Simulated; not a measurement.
Born–Oppenheimer molecular dynamics of C3H5N (9 atoms, charge 0, multiplicity 1). It starts at the highest image of a converged band. Of that band: Neighbouring images differ by up to 1.4 eV, so the band resolves the path poorly. A vibrational analysis at the climbing image gives one clearly imaginary mode, 1103i cm⁻¹: a first-order saddle point.

The calculation used an electronic-structure code, RKS PBE-D4/def2-SVP.

| Item | Value |
| --- | --- |
| ensemble | NVE (velocity Verlet) |
| time step | 0.5 fs |
| steps asked | 200 |
| starting velocities drawn for | 100 K |
| seed | 6108 |

First frame:

```xyz
9
Properties=species:S:1:pos:R:3
C 0.286 0.855 -0.741
C -0.012 -0.363 0.042
C 0.066 -1.726 0.305
N -1.132 -0.877 0.752
H -0.562 1.008 -1.442
H 0.342 1.756 -0.096
H 1.224 0.752 -1.320
H 1.022 -0.819 0.725
H -1.145 -0.633 1.759
```

Q: How far do the bonds stretch over the last three quarters of this one trajectory? (Pairs bonded in most of those frames.)

A: 
```json
{"bond": "C1–C2", "mean (Å)": "1.474", "spread (Å)": "0.027", "shortest": "1.43", "longest": "1.53"}
{"bond": "C1–H5", "mean (Å)": "1.115", "spread (Å)": "0.009", "shortest": "1.09", "longest": "1.13"}
{"bond": "C1–H6", "mean (Å)": "1.114", "spread (Å)": "0.014", "shortest": "1.09", "longest": "1.14"}
{"bond": "C1–H7", "mean (Å)": "1.111", "spread (Å)": "0.010", "shortest": "1.09", "longest": "1.13"}
{"bond": "C2–C3", "mean (Å)": "1.341", "spread (Å)": "0.037", "shortest": "1.28", "longest": "1.41"}
{"bond": "C2–N4", "mean (Å)": "1.536", "spread (Å)": "0.192", "shortest": "1.27", "longest": "1.95"}
{"bond": "C3–N4", "mean (Å)": "1.597", "spread (Å)": "0.166", "shortest": "1.31", "longest": "1.83"}
{"bond": "C3–H8", "mean (Å)": "1.126", "spread (Å)": "0.030", "shortest": "1.08", "longest": "1.19"}
{"bond": "N4–H9", "mean (Å)": "1.048", "spread (Å)": "0.028", "shortest": "0.99", "longest": "1.13"}
```

Mean temperature of the second half: 1090 K. The conserved energy stayed within 0.2 meV per atom of its start (net change -0.023 meV per atom), so the integration is sound. The system heated up, since it started high on the potential surface and ran downhill. A run of 0.1 ps of so small a system gives no equilibrium averages. The orbitals stay closed-shell, which can raise the energy where a bond breaks towards radicals; this wasn't checked here.

Run time: 5.1 min on 1 thread of Arm Neoverse V2 (shared host), peak memory 0.14 GiB.
